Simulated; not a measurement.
`NC(=S)CF` + H₂ → `CC(N)=S` + H–F at 400 K and 1 bar (hydrogenolysis of a C–F bond).

Program: an electronic-structure code. Geometries: PBE0-D4/def2-TZVP. ΔE: electronic, gas phase. CCSD(T)/CBS is the MP2 limit (def2-TZVPP, def2-QZVPP) plus CCSD(T) − MP2 in def2-TZVPP, frozen cores. This one scheme is used for every species. Each species was taken in one conformer, which may not be the lowest.

| species | CCSD(T)/CBS energy (Eh) | H − E (kJ/mol) | S (J/(mol·K)) |
| --- | --- | --- | --- |
| `NC(=S)CF` | -630.77292 | 198.4 | 342.6 |
| H₂ | -1.17544 | 38.0 | 139.0 |
| `CC(N)=S` | -531.59204 | 213.8 | 336.4 |
| H–F | -100.39570 | 36.5 | 182.2 |

H − E and S are ideal-gas, rigid-rotor, harmonic terms from PBE0-D4/def2-TZVP, for one conformer and one mirror image of each species. For small species the MP2-based limit differs from directly extrapolated CCSD(T) by up to some mEh (0.8 for H₂); such offsets cancel only in part. 1 Eh = 2625.50 kJ/mol, R = 8.31446 J/(mol·K).

Task: By hand: ΔE, ΔH, ΔS and ΔG.

Result: ΔE = (-531.59204) + (-100.39570) − (-630.77292) − (-1.17544) = -0.03938 Eh = -103.4 kJ/mol. Δ(H − E) = 213.8 + 36.5 − 198.4 − 38.0 = 13.9, so ΔH = -89.5 kJ/mol. ΔS = 336.4 + 182.2 − 342.6 − 139.0 = 37.0 J/(mol·K). ΔG = -89.5 − 400 × (37.0)/1000 = -104.3 kJ/mol.

Task: By hand: the equilibrium constant, and the temperature at which ΔG would vanish if ΔH and ΔS stayed fixed.

Result: log₁₀ K = −ΔG/(RT ln 10) = 13.6. ΔH and −TΔS have one sign here, so there is no such temperature.

ΔH outweighs TΔS. A doubt of 5 kJ/mol in ΔE shifts log₁₀ K by 0.7 here. Other conformers and mirror images would add mixing entropy, several J/(mol·K) or more a flexible species. Modes under 60 cm⁻¹, often nearly free rotors, make the harmonic entropy too high. These are equilibria of isolated gas molecules and say nothing of rates. Largest T1 diagnostic: 0.016 (customary marks: 0.02 for closed shells, 0.045 for open ones).

Wall-clock times of runs on species here (2 to 9 atoms): CCSD(T)/def2-QZVPP single point (2 runs), 0.15 to 0.75 s each; PBE0-D4/def2-TZVPP single point (4 runs), 0.05 to 3.8 s each; PBE0-D4/def2-TZVP relaxation (4 runs), 0.15 s to 1.9 min each; MP2/def2-QZVPP single point (2 runs), 18 to 28 s each; CCSD(T)/def2-TZVPP single point (4 runs), 0.1 s to 2.7 min each; PBE0-D4/def2-TZVP vibrational analysis (4 runs), 0.15 s to 3 min each. They ran on 2 threads of Arm Neoverse V1 or Arm Neoverse V2 (where recorded). Some hosts were shared, and the program was a development build.
